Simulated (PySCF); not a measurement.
**B3LYP/STO-6G run of AlH3F− (SMILES [H][Al-]([H])([H])[F])**

Aim: the vertical singlet–triplet gap of AlH3F− at B3LYP/STO-6G, from 2 runs. Input form: a Python script.

The calculation is run with PySCF 2.14.0.

15 further runs of the same task are left out: 3 that didn't finish, 12 set aside as unsound or not needed.

### Step 1. Starting point

AlH3F− has 5 atoms, charge -1, and is taken as a singlet. SMILES: `[H][Al-]([H])([H])[F]`. Geometry: a GFN2-xTB relaxation, a rough one for these elements and not checked as a minimum.

Bond lengths: Al1–F2 1.696 Å, Al1–H3 1.614 Å, Al1–H4 1.615 Å, Al1–H5 1.614 Å. Angles: F2–Al1–H3 108.1°, F2–Al1–H4 108.2°, F2–Al1–H5 108.2°, H3–Al1–H4 110.7°, H3–Al1–H5 110.8°, H4–Al1–H5 110.8°.

### Step 2. A single-point energy at B3LYP/STO-6G

File geometry.xyz:

```xyz
5

Al    -0.000570     0.000210    -0.037540
F      0.011440    -0.019350     1.657940
H      1.529880     0.011490    -0.550320
H     -0.774560     1.332620    -0.519830
H     -0.766190    -1.324970    -0.550240
```

File input.py:

```python
from pyscf import gto, dft

system = gto.Mole()
system.atom = 'geometry.xyz'
system.verbose = 3
system.basis = 'sto-6g'
system.spin = 0
system.max_memory = 1860
system.charge = -1
system.build()

mf = dft.RKS(system, xc='b3lyp')
mf.conv_tol = 1e-10
mf.grids.level = 5
mf.kernel()
if not mf.converged:
    mf = mf.newton().run(mf.mo_coeff, mf.mo_occ)

e_tot = mf.e_tot
print(f'total energy: {e_tot:.8f} hartree')
```

Command:

```bash
$ OMP_NUM_THREADS=1 python input.py
```

Log:

```text
converged SCF energy = -342.523277072058
total energy: -342.52327707 hartree
```

It took 2.9 s on 1 thread of Arm Neoverse V1, shared host; peak memory 0.19 GiB.

### Step 3. The triplet at the same level

File job.py:

```python
from pyscf import gto, dft

mol = gto.Mole()
mol.atom = [
    ('Al', (-0.000570, 0.000210, -0.037540)),
    ('F', (0.011440, -0.019350, 1.657940)),
    ('H', (1.529880, 0.011490, -0.550320)),
    ('H', (-0.774560, 1.332620, -0.519830)),
    ('H', (-0.766190, -1.324970, -0.550240)),
]
mol.verbose = 3
mol.spin = 2
mol.charge = -1
mol.max_memory = 1860
mol.basis = 'sto-6g'
mol.build()

mf = dft.UKS(mol)
mf.xc = 'b3lyp'
mf.grids.level = 5
mf.conv_tol = 1e-10
mf.kernel()
if not mf.converged:
    mf = mf.newton().run(mf.mo_coeff, mf.mo_occ)

e_tot = mf.e_tot
print('Final energy', e_tot)
```

Command:

```bash
$ OMP_NUM_THREADS=1 python job.py
```

Log:

```text
WARN: HOMO 0.152242202025003 >= LUMO -0.317787877394197

WARN: HOMO 0.518786723566358 >= LUMO 0.413054867294276

WARN: HOMO 0.53971143334109 >= LUMO 0.243705855294354

WARN: HOMO 0.546002006945745 >= LUMO 0.199236242322895

WARN: HOMO 0.5494229266687 >= LUMO 0.20401026780278

WARN: HOMO 0.546443381750561 >= LUMO 0.205873236213735

WARN: HOMO 0.54502461822649 >= LUMO 0.206460408332769

WARN: HOMO 0.546731212909032 >= LUMO 0.207825469372158

WARN: HOMO 0.546442084459741 >= LUMO 0.208619941789364

WARN: HOMO 0.545821584562023 >= LUMO 0.209376524754292

WARN: HOMO 0.54536849249126 >= LUMO 0.209925451116256

WARN: HOMO 0.545393366493608 >= LUMO 0.209942196312859

WARN: HOMO 0.545368451019592 >= LUMO 0.209962421908026

WARN: HOMO 0.545355627765756 >= LUMO 0.209979058624483

WARN: HOMO 0.545376318229966 >= LUMO 0.209980969862461

WARN: HOMO 0.545370753569296 >= LUMO 0.210026268177324

WARN: HOMO 0.545347751173992 >= LUMO 0.210024102118574

WARN: HOMO 0.545356217080411 >= LUMO 0.210032491076232

WARN: HOMO 0.545368069645142 >= LUMO 0.209932985681436

WARN: HOMO 0.545352309759173 >= LUMO 0.209989670738974

WARN: HOMO 0.545355169350315 >= LUMO 0.209989898297923

WARN: HOMO 0.545353827685675 >= LUMO 0.209996803448802

WARN: HOMO 0.545354435434086 >= LUMO 0.209994237402899

WARN: HOMO 0.545354244386553 >= LUMO 0.209994813933968

WARN: HOMO 0.545354173756859 >= LUMO 0.209995025158682

converged SCF energy = -342.114985883933  <S^2> = 2.0054809  2S+1 = 3.0036517
Final energy -342.1149858839331
```

It took 11 s on 1 thread of Arm Neoverse V1, shared host; peak memory 0.2 GiB.

### Step 4. Outcome

At B3LYP/STO-6G:

```
                                                      quantity          value
                                         singlet: total energy  -342.52328 Eh
                                          singlet: HOMO energy        4.34 eV
                                          singlet: LUMO energy       16.87 eV
singlet: HOMO–LUMO gap (to an unbound level, set by the basis)       12.52 eV
                                         triplet: total energy  -342.11499 Eh
                   triplet: HOMO energy (highest over α and β)       14.84 eV
                                                 triplet: ⟨S²⟩          2.005
              vertical energy of the triplet above the singlet      11.110 eV
```

What this shows: At this shape the triplet lies 11.11 eV (1072 kJ/mol) above the singlet. For an anion a state so high probably lies above electron detachment. In a minimal basis such a difference can be off by several eV, whatever the method. The HOMO (singlet) lies at positive energy, 4.34 eV; only total energies tell whether the electron is bound. Mulliken charges (triplet) run from -0.41 on H3 to +0.31 on Al1; they depend strongly on the basis. The HOMO (triplet) lies at positive energy, 14.84 eV; only total energies tell whether the electron is bound.
